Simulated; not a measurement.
A run for the program: R-HF/def2-TZVPP on C2H4 (SMILES C=C).

Input:
```yaml
crystal:
  periodic: [false, false, false]
  atoms:
    - {symbol: C, position_ang: [-0.65678617, -0.00494001, -0.01834100]}
    - {symbol: C, position_ang: [0.65678617, 0.00494001, 0.01834100]}
    - {symbol: H, position_ang: [-1.22799391, 0.90484750, -0.00769432]}
    - {symbol: H, position_ang: [-1.21277059, -0.92320569, -0.06046497]}
    - {symbol: H, position_ang: [1.22799391, -0.90484750, 0.00769432]}
    - {symbol: H, position_ang: [1.21277059, 0.92320569, 0.06046497]}
basis:
  gaussian:
    orbitals: def2-TZVPP
hamiltonian:
  xc: {name: HF}
accuracy: high
phonons: {}
scf: {lower_state_search: off}
```

The head of its log:

```
WARN dft: RAYON_NUM_THREADS=1 ignored (pool sized by the plan → 1); use --threads N
Functional definition: HF
these checks for a lower state are left out or cut short: stability, starts, cluster_reference, orbital_swaps, neighbouring_geometries, increment
integrals: 0.19 GiB planned
2213 factors; integrals over basis functions are off by at most 1.9e-9 eV
mean field: 0.31 GiB planned
mean field evaluation 1: about -2122.6949 eV, gradient 2.5e1 eV
mean field evaluation 2: about -2122.6951 eV, gradient 2.5e1 eV
```

Give the final energy of this run.

-78.0669 hartree.
